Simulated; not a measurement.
# Molecular dynamics of AlF₂

Input file:

```yaml
crystal:
  periodic: [false, false, false]
  atoms:
    - { symbol: F, position_ang: [0.450593, -1.321744, 0.095642] }
    - { symbol: Al, position_ang: [0.468613, 0.336268, 0.296145] }
    - { symbol: F, position_ang: [-0.930106, 0.920676, -0.404987] }
magnetization:
  spin_polarized: true
  initial_magnetization: 1
basis:
  gaussian: { orbitals: STO-3G }
hamiltonian:
  xc: pbe
  dispersion: d4
md:
  timestep: 1.0
  n_steps: 166
  ensemble: nve
  temperature: 300.0
  initial_velocities: maxwell_boltzmann
  seed: 369027
```

Command:

```bash
$ dft run input.yaml --threads 1 --pin off --max-ram 2048MiB --backend cpu --events-out ev --progress --plain --runs-dir out
```

It starts from a relaxed structure.

Output, in part (one step line in 2, the closing report, with atoms numbered from 0):

```
md step     0: t =     0.00 fs  T =   300.0 K  F+E_penalty+E_count = -11862.99985076 eV  E_kin = 0.038778 eV  conserved = -11862.96107276 eV  (23 SCF iters)
md step     2: t =     2.00 fs  T =   268.7 K  F+E_penalty+E_count = -11862.99577774 eV  E_kin = 0.034732 eV  conserved = -11862.96104614 eV  (21 SCF iters)
md step     4: t =     4.00 fs  T =   188.6 K  F+E_penalty+E_count = -11862.98534537 eV  E_kin = 0.024374 eV  conserved = -11862.96097131 eV  (20 SCF iters)
md step     6: t =     6.00 fs  T =    95.4 K  F+E_penalty+E_count = -11862.97321446 eV  E_kin = 0.012333 eV  conserved = -11862.96088130 eV  (20 SCF iters)
md step     8: t =     8.00 fs  T =    31.9 K  F+E_penalty+E_count = -11862.96494058 eV  E_kin = 0.004121 eV  conserved = -11862.96081966 eV  (20 SCF iters)
md step    10: t =    10.00 fs  T =    27.0 K  F+E_penalty+E_count = -11862.96431090 eV  E_kin = 0.003493 eV  conserved = -11862.96081756 eV  (19 SCF iters)
md step    12: t =    12.00 fs  T =    81.9 K  F+E_penalty+E_count = -11862.97145814 eV  E_kin = 0.010583 eV  conserved = -11862.96087532 eV  (20 SCF iters)
md step    14: t =    14.00 fs  T =   169.2 K  F+E_penalty+E_count = -11862.98283671 eV  E_kin = 0.021874 eV  conserved = -11862.96096283 eV  (20 SCF iters)
md step    16: t =    16.00 fs  T =   247.6 K  F+E_penalty+E_count = -11862.99304098 eV  E_kin = 0.032003 eV  conserved = -11862.96103803 eV  (20 SCF iters)
md step    18: t =    18.00 fs  T =   280.9 K  F+E_penalty+E_count = -11862.99737871 eV  E_kin = 0.036310 eV  conserved = -11862.96106865 eV  (21 SCF iters)
md step    20: t =    20.00 fs  T =   254.1 K  F+E_penalty+E_count = -11862.99389411 eV  E_kin = 0.032850 eV  conserved = -11862.96104392 eV  (21 SCF iters)
md step    22: t =    22.00 fs  T =   178.7 K  F+E_penalty+E_count = -11862.98407398 eV  E_kin = 0.023098 eV  conserved = -11862.96097562 eV  (24 SCF iters)
md step    24: t =    24.00 fs  T =    86.9 K  F+E_penalty+E_count = -11862.97212940 eV  E_kin = 0.011237 eV  conserved = -11862.96089257 eV  (20 SCF iters)
md step    26: t =    26.00 fs  T =    18.3 K  F+E_penalty+E_count = -11862.96319669 eV  E_kin = 0.002367 eV  conserved = -11862.96083009 eV  (20 SCF iters)
md step    28: t =    28.00 fs  T =     2.5 K  F+E_penalty+E_count = -11862.96113431 eV  E_kin = 0.000318 eV  conserved = -11862.96081581 eV  (16 SCF iters)
md step    30: t =    30.00 fs  T =    46.1 K  F+E_penalty+E_count = -11862.96682106 eV  E_kin = 0.005965 eV  conserved = -11862.96085639 eV  (20 SCF iters)
md step    32: t =    32.00 fs  T =   130.1 K  F+E_penalty+E_count = -11862.97775091 eV  E_kin = 0.016817 eV  conserved = -11862.96093399 eV  (20 SCF iters)
md step    34: t =    34.00 fs  T =   217.5 K  F+E_penalty+E_count = -11862.98913511 eV  E_kin = 0.028120 eV  conserved = -11862.96101477 eV  (21 SCF iters)
md step    36: t =    36.00 fs  T =   270.2 K  F+E_penalty+E_count = -11862.99598943 eV  E_kin = 0.034925 eV  conserved = -11862.96106429 eV  (21 SCF iters)
md step    38: t =    38.00 fs  T =   264.8 K  F+E_penalty+E_count = -11862.99528485 eV  E_kin = 0.034224 eV  conserved = -11862.96106064 eV  (20 SCF iters)
md step    40: t =    40.00 fs  T =   203.5 K  F+E_penalty+E_count = -11862.98730585 eV  E_kin = 0.026303 eV  conserved = -11862.96100321 eV  (21 SCF iters)
md step    42: t =    42.00 fs  T =   114.1 K  F+E_penalty+E_count = -11862.97566108 eV  E_kin = 0.014746 eV  conserved = -11862.96091529 eV  (21 SCF iters)
md step    44: t =    44.00 fs  T =    38.4 K  F+E_penalty+E_count = -11862.96580211 eV  E_kin = 0.004965 eV  conserved = -11862.96083753 eV  (20 SCF iters)
md step    46: t =    46.00 fs  T =    13.2 K  F+E_penalty+E_count = -11862.96251427 eV  E_kin = 0.001705 eV  conserved = -11862.96080918 eV  (20 SCF iters)
md step    48: t =    48.00 fs  T =    51.7 K  F+E_penalty+E_count = -11862.96753402 eV  E_kin = 0.006689 eV  conserved = -11862.96084552 eV  (20 SCF iters)
md step    50: t =    50.00 fs  T =   137.0 K  F+E_penalty+E_count = -11862.97863136 eV  E_kin = 0.017703 eV  conserved = -11862.96092794 eV  (20 SCF iters)
md step    52: t =    52.00 fs  T =   229.9 K  F+E_penalty+E_count = -11862.99073374 eV  E_kin = 0.029718 eV  conserved = -11862.96101533 eV  (21 SCF iters)
md step    54: t =    54.00 fs  T =   289.0 K  F+E_penalty+E_count = -11862.99842355 eV  E_kin = 0.037356 eV  conserved = -11862.96106730 eV  (21 SCF iters)
md step    56: t =    56.00 fs  T =   289.1 K  F+E_penalty+E_count = -11862.99842901 eV  E_kin = 0.037366 eV  conserved = -11862.96106287 eV  (21 SCF iters)
md step    58: t =    58.00 fs  T =   231.8 K  F+E_penalty+E_count = -11862.99096293 eV  E_kin = 0.029957 eV  conserved = -11862.96100616 eV  (20 SCF iters)
md step    60: t =    60.00 fs  T =   143.6 K  F+E_penalty+E_count = -11862.97948644 eV  E_kin = 0.018563 eV  conserved = -11862.96092296 eV  (20 SCF iters)
md step    62: t =    62.00 fs  T =    64.0 K  F+E_penalty+E_count = -11862.96912345 eV  E_kin = 0.008274 eV  conserved = -11862.96084950 eV  (20 SCF iters)
md step    64: t =    64.00 fs  T =    27.8 K  F+E_penalty+E_count = -11862.96440543 eV  E_kin = 0.003588 eV  conserved = -11862.96081772 eV  (20 SCF iters)
md step    66: t =    66.00 fs  T =    50.0 K  F+E_penalty+E_count = -11862.96729918 eV  E_kin = 0.006459 eV  conserved = -11862.96084058 eV  (20 SCF iters)
md step    68: t =    68.00 fs  T =   119.9 K  F+E_penalty+E_count = -11862.97640129 eV  E_kin = 0.015495 eV  conserved = -11862.96090651 eV  (20 SCF iters)
md step    70: t =    70.00 fs  T =   206.2 K  F+E_penalty+E_count = -11862.98763843 eV  E_kin = 0.026652 eV  conserved = -11862.96098619 eV  (21 SCF iters)
md step    72: t =    72.00 fs  T =   271.0 K  F+E_penalty+E_count = -11862.99607166 eV  E_kin = 0.035025 eV  conserved = -11862.96104659 eV  (21 SCF iters)
md step    74: t =    74.00 fs  T =   285.5 K  F+E_penalty+E_count = -11862.99796365 eV  E_kin = 0.036900 eV  conserved = -11862.96106323 eV  (21 SCF iters)
md step    76: t =    76.00 fs  T =   242.0 K  F+E_penalty+E_count = -11862.99231515 eV  E_kin = 0.031287 eV  conserved = -11862.96102817 eV  (21 SCF iters)
md step    78: t =    78.00 fs  T =   157.8 K  F+E_penalty+E_count = -11862.98135362 eV  E_kin = 0.020400 eV  conserved = -11862.96095359 eV  (21 SCF iters)
md step    80: t =    80.00 fs  T =    68.6 K  F+E_penalty+E_count = -11862.96973878 eV  E_kin = 0.008868 eV  conserved = -11862.96087044 eV  (20 SCF iters)
md step    82: t =    82.00 fs  T =    13.9 K  F+E_penalty+E_count = -11862.96261564 eV  E_kin = 0.001798 eV  conserved = -11862.96081774 eV  (18 SCF iters)
md step    84: t =    84.00 fs  T =    18.5 K  F+E_penalty+E_count = -11862.96322020 eV  E_kin = 0.002397 eV  conserved = -11862.96082283 eV  (17 SCF iters)
md step    86: t =    86.00 fs  T =    80.0 K  F+E_penalty+E_count = -11862.97122998 eV  E_kin = 0.010345 eV  conserved = -11862.96088452 eV  (20 SCF iters)
md step    88: t =    88.00 fs  T =   169.3 K  F+E_penalty+E_count = -11862.98285208 eV  E_kin = 0.021880 eV  conserved = -11862.96097253 eV  (21 SCF iters)
md step    90: t =    90.00 fs  T =   244.6 K  F+E_penalty+E_count = -11862.99266256 eV  E_kin = 0.031618 eV  conserved = -11862.96104467 eV  (21 SCF iters)
md step    92: t =    92.00 fs  T =   271.6 K  F+E_penalty+E_count = -11862.99618161 eV  E_kin = 0.035113 eV  conserved = -11862.96106880 eV  (21 SCF iters)
md step    94: t =    94.00 fs  T =   238.6 K  F+E_penalty+E_count = -11862.99187757 eV  E_kin = 0.030842 eV  conserved = -11862.96103572 eV  (21 SCF iters)
md step    96: t =    96.00 fs  T =   160.9 K  F+E_penalty+E_count = -11862.98175741 eV  E_kin = 0.020796 eV  conserved = -11862.96096125 eV  (20 SCF iters)
md step    98: t =    98.00 fs  T =    73.7 K  F+E_penalty+E_count = -11862.97040023 eV  E_kin = 0.009522 eV  conserved = -11862.96087869 eV  (20 SCF iters)
md step   100: t =   100.00 fs  T =    16.0 K  F+E_penalty+E_count = -11862.96289156 eV  E_kin = 0.002067 eV  conserved = -11862.96082483 eV  (18 SCF iters)
md step   102: t =   102.00 fs  T =    13.4 K  F+E_penalty+E_count = -11862.96255416 eV  E_kin = 0.001731 eV  conserved = -11862.96082295 eV  (17 SCF iters)
md step   104: t =   104.00 fs  T =    66.8 K  F+E_penalty+E_count = -11862.96951081 eV  E_kin = 0.008639 eV  conserved = -11862.96087198 eV  (20 SCF iters)
md step   106: t =   106.00 fs  T =   153.1 K  F+E_penalty+E_count = -11862.98073419 eV  E_kin = 0.019785 eV  conserved = -11862.96094877 eV  (20 SCF iters)
md step   108: t =   108.00 fs  T =   235.6 K  F+E_penalty+E_count = -11862.99146835 eV  E_kin = 0.030448 eV  conserved = -11862.96102030 eV  (21 SCF iters)
md step   110: t =   110.00 fs  T =   280.1 K  F+E_penalty+E_count = -11862.99726756 eV  E_kin = 0.036209 eV  conserved = -11862.96105828 eV  (21 SCF iters)
md step   112: t =   112.00 fs  T =   268.7 K  F+E_penalty+E_count = -11862.99578399 eV  E_kin = 0.034736 eV  conserved = -11862.96104776 eV  (21 SCF iters)
md step   114: t =   114.00 fs  T =   206.7 K  F+E_penalty+E_count = -11862.98771181 eV  E_kin = 0.026720 eV  conserved = -11862.96099145 eV  (21 SCF iters)
md step   116: t =   116.00 fs  T =   121.3 K  F+E_penalty+E_count = -11862.97659581 eV  E_kin = 0.015685 eV  conserved = -11862.96091065 eV  (20 SCF iters)
md step   118: t =   118.00 fs  T =    51.3 K  F+E_penalty+E_count = -11862.96746535 eV  E_kin = 0.006625 eV  conserved = -11862.96084048 eV  (20 SCF iters)
md step   120: t =   120.00 fs  T =    29.7 K  F+E_penalty+E_count = -11862.96464949 eV  E_kin = 0.003834 eV  conserved = -11862.96081544 eV  (24 SCF iters)
md step   122: t =   122.00 fs  T =    68.3 K  F+E_penalty+E_count = -11862.96967527 eV  E_kin = 0.008825 eV  conserved = -11862.96085041 eV  (20 SCF iters)
md step   124: t =   124.00 fs  T =   150.5 K  F+E_penalty+E_count = -11862.98038608 eV  E_kin = 0.019456 eV  conserved = -11862.96093009 eV  (20 SCF iters)
md step   126: t =   126.00 fs  T =   238.8 K  F+E_penalty+E_count = -11862.99188521 eV  E_kin = 0.030869 eV  conserved = -11862.96101647 eV  (21 SCF iters)
md step   128: t =   128.00 fs  T =   292.3 K  F+E_penalty+E_count = -11862.99885708 eV  E_kin = 0.037788 eV  conserved = -11862.96106894 eV  (21 SCF iters)
md step   130: t =   130.00 fs  T =   286.2 K  F+E_penalty+E_count = -11862.99805969 eV  E_kin = 0.036996 eV  conserved = -11862.96106384 eV  (21 SCF iters)
md step   132: t =   132.00 fs  T =   222.8 K  F+E_penalty+E_count = -11862.98980005 eV  E_kin = 0.028796 eV  conserved = -11862.96100382 eV  (20 SCF iters)
md step   134: t =   134.00 fs  T =   130.4 K  F+E_penalty+E_count = -11862.97777644 eV  E_kin = 0.016860 eV  conserved = -11862.96091630 eV  (20 SCF iters)
md step   136: t =   136.00 fs  T =    50.6 K  F+E_penalty+E_count = -11862.96737638 eV  E_kin = 0.006534 eV  conserved = -11862.96084196 eV  (20 SCF iters)
md step   138: t =   138.00 fs  T =    18.3 K  F+E_penalty+E_count = -11862.96317563 eV  E_kin = 0.002360 eV  conserved = -11862.96081531 eV  (20 SCF iters)
md step   140: t =   140.00 fs  T =    46.2 K  F+E_penalty+E_count = -11862.96682292 eV  E_kin = 0.005976 eV  conserved = -11862.96084707 eV  (21 SCF iters)
md step   142: t =   142.00 fs  T =   119.5 K  F+E_penalty+E_count = -11862.97637018 eV  E_kin = 0.015450 eV  conserved = -11862.96091989 eV  (20 SCF iters)
md step   144: t =   144.00 fs  T =   203.6 K  F+E_penalty+E_count = -11862.98732034 eV  E_kin = 0.026321 eV  conserved = -11862.96099936 eV  (24 SCF iters)
md step   146: t =   146.00 fs  T =   260.6 K  F+E_penalty+E_count = -11862.99473124 eV  E_kin = 0.033679 eV  conserved = -11862.96105192 eV  (21 SCF iters)
md step   148: t =   148.00 fs  T =   265.0 K  F+E_penalty+E_count = -11862.99531668 eV  E_kin = 0.034259 eV  conserved = -11862.96105730 eV  (21 SCF iters)
md step   150: t =   150.00 fs  T =   214.5 K  F+E_penalty+E_count = -11862.98873723 eV  E_kin = 0.027724 eV  conserved = -11862.96101358 eV  (21 SCF iters)
md step   152: t =   152.00 fs  T =   129.9 K  F+E_penalty+E_count = -11862.97772741 eV  E_kin = 0.016790 eV  conserved = -11862.96093736 eV  (21 SCF iters)
md step   154: t =   154.00 fs  T =    47.8 K  F+E_penalty+E_count = -11862.96703697 eV  E_kin = 0.006177 eV  conserved = -11862.96085986 eV  (20 SCF iters)
md step   156: t =   156.00 fs  T =     5.0 K  F+E_penalty+E_count = -11862.96146265 eV  E_kin = 0.000646 eV  conserved = -11862.96081646 eV  (17 SCF iters)
md step   158: t =   158.00 fs  T =    22.0 K  F+E_penalty+E_count = -11862.96366998 eV  E_kin = 0.002840 eV  conserved = -11862.96082966 eV  (17 SCF iters)
md step   160: t =   160.00 fs  T =    92.4 K  F+E_penalty+E_count = -11862.97283473 eV  E_kin = 0.011939 eV  conserved = -11862.96089547 eV  (20 SCF iters)
md step   162: t =   162.00 fs  T =   185.1 K  F+E_penalty+E_count = -11862.98490492 eV  E_kin = 0.023921 eV  conserved = -11862.96098385 eV  (21 SCF iters)
md step   164: t =   164.00 fs  T =   258.3 K  F+E_penalty+E_count = -11862.99444620 eV  E_kin = 0.033392 eV  conserved = -11862.96105371 eV  (21 SCF iters)
md step   166: t =   166.00 fs  T =   279.2 K  F+E_penalty+E_count = -11862.99716188 eV  E_kin = 0.036089 eV  conserved = -11862.96107292 eV  (24 SCF iters)
Total energy: -11862.99717500 eV, -435.9571051530 hartree
Atom 0 at     0.465733    -1.330835     0.102914 Å, force    -0.076558     0.062233    -0.034899 eV/Å
Atom 1 at     0.458337     0.330382     0.289824 Å, force     0.169790    -0.011797     0.091909 eV/Å
Atom 2 at    -0.930653     0.938126    -0.403281 Å, force    -0.093231    -0.050436    -0.057010 eV/Å
Dipole moment:     0.199373     0.154050     0.127225 e Å
```

The run went to its last step. The conserved energy stayed within 0.088 meV per atom of its start (net change 0 meV per atom), so the integration is sound. The temperature averaged 0.49 of the 300 K drawn at the start: a run that starts near a minimum puts about half its kinetic energy into the potential. A run of 0.17 ps of so small a system gives no equilibrium averages. Limits of this set-up: minimal basis.

The same pairs are bonded in the first frame and the last. Pairs count as bonded within 1.25 times the sum of covalent radii (0.12 Å more for H–H).

Last frame:

```xyz
3
Properties=species:S:1:pos:R:3
F 0.466 -1.331 0.103
Al 0.458 0.330 0.290
F -0.931 0.938 -0.403
```

Time of the run: 2.9 min on 1 thread of Arm Neoverse N1 (shared host), peak memory 0.1 GiB.
